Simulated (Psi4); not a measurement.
**r2SCAN/cc-pVDZ (sweep point 1) run of N2 (nitrogen)**

Aim: the vertical ionisation energy of N2 (nitrogen) at r2SCAN/cc-pVDZ (sweep point 1), from 2 runs. 

The results are computed with Psi4 1.11.

## Step 1: The system as given

N2 has 2 atoms, charge 0, and is taken as a singlet. SMILES: `N#N`. The coordinates come from a PBE0-D4/def2-TZVP relaxation.

Bond lengths: N1–N2 1.090 Å.

## Step 2: A single-point energy at r2SCAN/cc-pVDZ (sweep point 1)

Contents of calc.dat:

```
memory 1.6 GB

molecule {
  N      0.465500    -0.150300     0.239800
  N     -0.465500     0.150300    -0.239800
  units angstrom
  symmetry c1
}

set {
  puream true
  scf_type pk
  dft_radial_points 99
  dft_spherical_points 590
}

energy("r2scan/cc-pVDZ")
print_variables()
```

Started as:

```bash
$ psi4 -i calc.dat -o calc.out -n 1
```

calc.out (excerpt; [...] marks lines left out):

```text
[...]
  Running in c1 symmetry.
[...]
  Nuclear repulsion =   23.798341769446306
[...]
  Multiplicity = 1
[...]
  Nalpha       = 7
  Nbeta        = 7
[...]
    Number of basis functions: 28
[...]
   @RKS iter   1:  -109.43830962946809   -3.83484e-01   9.54989e-03 ADIIS/DIIS
[...]
   @RKS iter   5:  -109.47489006219921   -1.31420e-07   7.46003e-07 DIIS
[...]
    Orbital Energies [Eh]
    ---------------------
    Doubly Occupied:
       1A    -14.267546     2A    -14.266125     3A     -1.090269
       4A     -0.511404     5A     -0.433809     6A     -0.433809
       7A     -0.379462
[...]
  @RKS Final Energy:  -109.47489006219921
   => Energetics <=
    Nuclear Repulsion Energy =             23.7983417694463064
    One-Electron Energy =                -194.8862630910229257
    Two-Electron Energy =                  75.2775508990946349
    DFT Exchange-Correlation Energy =     -13.6645196397172182
    Empirical Dispersion Energy =           0.0000000000000000
    VV10 Nonlocal Energy =                  0.0000000000000000
    Total Energy =                       -109.4748900621992078
[...]
 Multipole Moments:
 ------------------------------------------------------------------------------------
     Multipole            Electronic (a.u.)      Nuclear  (a.u.)        Total (a.u.)
 ------------------------------------------------------------------------------------
 L = 1.  Multiply by 2.5417464519 to convert [e a0] to [Debye]
 Dipole X            :          0.0000000            0.0000000            0.0000000
 Dipole Y            :          0.0000000            0.0000000            0.0000000
 Dipole Z            :          0.0000000            0.0000000            0.0000000
 Magnitude           :                                                    0.0000000
[...]
```

It took 3.3 s on 1 thread of AMD EPYC 9R45 (Zen 5), shared host; peak memory 0.45 GiB.

## Step 3: The doublet cation, same level

Contents of input.inp:

```
memory 1600 MB

molecule mol {
  1 2
  N      0.465500    -0.150300     0.239800
  N     -0.465500     0.150300    -0.239800
  symmetry c1
}

set {
  basis cc-pVDZ
  reference uks
  puream true
  scf_type pk
  dft_radial_points 99
  dft_spherical_points 590
  maxiter 150
}

e_tot, wfn = energy("r2scan", return_wfn=True)
print_variables()
```

Started as:

```bash
$ psi4 -i input.inp -o input.out -n 1
```

input.out (excerpt; [...] marks lines left out):

```text
[...]
  Running in c1 symmetry.
[...]
  Nuclear repulsion =   23.798341769446306
[...]
  Multiplicity = 2
[...]
  Nalpha       = 7
  Nbeta        = 6
[...]
    Number of basis functions: 28
[...]
   @UKS iter   1:  -108.89816051561542    1.56665e-01   4.18760e-03 DIIS/ADIIS
[...]
   @UKS iter   6:  -108.90603545234141   -2.05714e-08   6.05403e-07 DIIS
[...]
   @S^2 Observed:                7.537251428E-01
[...]
    Orbital Energies [Eh]
    ---------------------
    Alpha Occupied:
       1A    -14.772073     2A    -14.770637     3A     -1.546407
       4A     -0.982384     5A     -0.867565     6A     -0.861094
       7A     -0.861094
    Alpha Virtual:
       8A     -0.476152     9A     -0.476152    10A      0.093108
      11A      0.281052    12A      0.299768    13A      0.299768
      14A      0.380184    15A      0.389029    16A      0.464153
      17A      0.464153    18A      1.056937    19A      1.056938
      20A      1.084853    21A      1.116508    22A      1.116508
      23A      1.574585    24A      1.574585    25A      2.126491
[...]
  @UKS Final Energy:  -108.90603545234141
   => Energetics <=
    Nuclear Repulsion Energy =             23.7983417694463064
    One-Electron Energy =                -188.5034298838930908
    Two-Electron Energy =                  69.0287962266419868
    DFT Exchange-Correlation Energy =     -13.2297435645366068
    Empirical Dispersion Energy =           0.0000000000000000
    VV10 Nonlocal Energy =                  0.0000000000000000
    Total Energy =                       -108.9060354523414134
[...]
 Multipole Moments:
 ------------------------------------------------------------------------------------
     Multipole            Electronic (a.u.)      Nuclear  (a.u.)        Total (a.u.)
 ------------------------------------------------------------------------------------
 L = 1.  Multiply by 2.5417464519 to convert [e a0] to [Debye]
 Dipole X            :          0.0000000            0.0000000            0.0000000
 Dipole Y            :         -0.0000000            0.0000000           -0.0000000
 Dipole Z            :          0.0000000            0.0000000            0.0000000
 Magnitude           :                                                    0.0000000
[...]
```

It took 4.5 s on 1 thread of AMD EPYC 9R45 (Zen 5), shared host; peak memory 0.45 GiB.

## Step 4: What came out

Level: r2SCAN/cc-pVDZ (sweep point 1).

```
                                          quantity          value
                          singlet N2: total energy  -109.47489 Eh
                         singlet N2: dipole moment         0.00 D
                           singlet N2: HOMO energy      -10.33 eV
                           singlet N2: LUMO energy       -1.17 eV
                         singlet N2: HOMO–LUMO gap        9.16 eV
                      doublet cation: total energy  -108.90604 Eh
doublet cation: HOMO energy (highest over α and β)      -23.06 eV
 doublet cation: LUMO energy (lowest over α and β)      -20.49 eV
                              doublet cation: ⟨S²⟩          0.754
vertical ionisation energy (to the doublet cation)      15.479 eV
```

In words: The vertical ionisation energy comes to 15.48 eV (357 kcal/mol). The negative HOMO energy of the first species, 10.33 eV, lies 5.15 eV below that difference.
